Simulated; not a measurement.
A nudged elastic band was laid between two geometries of C$_{3}$H$_{6}$O$_{2}$ (11 atoms, charge 0, multiplicity 1).

Method: UKS LDA/6-31G.

* movable images: 7
* climbing image: yes
* spring: 5.0 eV/Å²
* optimiser: quadratic models (default)
* start path: through a guess of the saddle point
* force threshold: 0.05 eV/Å
* iteration limit: 60
* end points: relaxed

First end point:

```xyz
11
Properties=species:S:1:pos:R:3
O -1.363 1.021 0.161
C -0.033 0.528 0.195
C 0.072 -0.809 0.923
O 0.868 -1.383 -0.190
C 0.499 -0.226 -1.040
H -1.393 1.950 -0.172
H 0.689 1.282 0.573
H 0.609 -0.853 1.886
H -0.928 -1.279 1.010
H 1.370 0.180 -1.584
H -0.325 -0.468 -1.741
```

Last end point:

```xyz
11
Properties=species:S:1:pos:R:3
O -1.515 0.905 -0.045
C -0.116 0.657 0.278
C 0.116 -0.375 1.349
O 0.327 -1.502 -0.042
C 0.548 -0.203 -0.784
H -1.621 1.791 -0.482
H 0.400 1.622 0.476
H 1.179 -1.939 0.202
H -0.870 -0.724 1.741
H 1.626 -0.025 -0.940
H -0.009 -0.263 -1.732
```

(1) Which bonds break or form, and what moves?

(2) What energy profile does the band end with?

(3) What is the geometry of the highest image?

The band took 12 iterations and about 5 core-minutes.

## Answers

(1) Bonds broken: C3–H8. Bonds formed: O4–H8.

(2) It converged. The highest image is number 6 of 0 to 8, 79.0 kcal/mol above the first end and 0.5 kcal/mol above the last; the last end lies 78.5 kcal/mol above the first. Neighbouring images differ by up to 1.6 eV, so the band resolves the path poorly. A vibrational analysis at the climbing image gives 2 clearly imaginary modes (377i, 179i cm⁻¹): a point of higher order. A lower path may pass nearby, or the ends, which weren't checked, may share the extra mode. The orbitals were unrestricted but ended closed-shell. Limits of this set-up: no polarisation functions.

```csv
image,path coordinate (Å),energy (kcal/mol),C3–H8 (Å),O4–H8 (Å)
0,0.00,0.0,1.10,2.16
1,0.49,0.3,1.10,2.15
2,0.98,1.0,1.11,2.15
3,1.48,4.8,1.10,2.04
4,1.97,34.5,1.12,1.66
5,2.46,72.5,1.38,1.23
6,2.95,79.0,1.91,1.01
7,3.29,78.6,2.14,0.99
8,3.63,78.5,2.21,0.99
```

(3) 
```xyz
11
Properties=species:S:1:pos:R:3
O -1.478 0.938 -0.166
C -0.121 0.608 0.249
C 0.003 -0.445 1.316
O 0.483 -1.578 -0.116
C 0.559 -0.242 -0.811
H -1.580 1.914 -0.289
H 0.426 1.541 0.509
H 1.260 -1.641 0.523
H -1.010 -0.826 1.588
H 1.601 0.007 -1.080
H -0.078 -0.333 -1.703
```

Time of the run: 4.7 min on 1 thread of AMD EPYC (Zen 3), on a shared host, peak memory 0.14 GiB.
